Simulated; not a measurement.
## Abstraction of F: CF4 + C3H5 → CF3 + C3H5F

Species: CF4 (tetrafluoromethane) `FC(F)(F)F`, singlet; C3H5 (cyclopropyl) `[CH]1CC1`, doublet; CF3 (trifluoromethyl radical) `F[C](F)F`, doublet; C3H5F `FC1CC1`, singlet. A radical takes F: the energy is the difference in strength between two C–F bonds in different surroundings.

Shapes, held fixed at every level: PBE0-D4/def2-TZVP. Programs: an electronic-structure code. The zero-point and thermal change to 298 K, harmonic and unscaled (PBE0-D4/def2-TZVP), is +5.0 kJ/mol.

```
               level                   kind  ΔH(298 K) (kJ/mol)  less CCSD(T)/CBS estimate
       HF/def2-TZVPP           Hartree–Fock               +52.7                       +7.6
    SPW92/def2-TZVPP                    LDA               +39.5                       -5.6
   PBE-D4/def2-TZVPP                    GGA               +32.4                      -12.7
 B3LYP-D4/def2-TZVPP          global hybrid               +33.9                      -11.2
 BHLYP-D4/def2-TZVPP          global hybrid               +43.2                       -1.9
  CCSD(T)/def2-TZVPP  coupled cluster or CI               +46.5                       +1.4
     CCSD/def2-TZVPP  coupled cluster or CI               +48.1                       +3.0
CCSD(T)/CBS estimate  coupled cluster or CI               +45.1                        0.0
```

The highest level, CCSD(T)/CBS estimate, gives ΔH(298 K) = +45.1 kJ/mol; the levels span +32.4 to +52.7. The column of differences is taken from that level and isn't an error. No measured value is set beside it here. Open shells run unrestricted unless RO is named. The CBS estimate extrapolates MP2 from def2-TZVPP and def2-QZVPP and adds CCSD(T) − MP2 in the triple-zeta set, cores frozen.

Cost: 24 of the runs behind this (inputs of 4 to 9 atoms) took 0.7 to 61 s of wall time each (median 2.7 s), on 2 threads (processor not recorded). Of these: PBE-D4/def2-TZVPP single point (4 runs), 1.6 to 17 s each; BHLYP-D4/def2-TZVPP single point (4 runs), 1.7 to 2.5 s each; B3LYP-D4/def2-TZVPP single point (4 runs), 1.9 to 3.5 s each; CCSD(T)/def2-TZVPP single point (4 runs), 16 to 31 s each; PBE0-D4/def2-TZVP vibrational analysis (4 runs), 20 to 61 s each. The times give a sense of scale, and aren't a controlled comparison. The program was a development build.
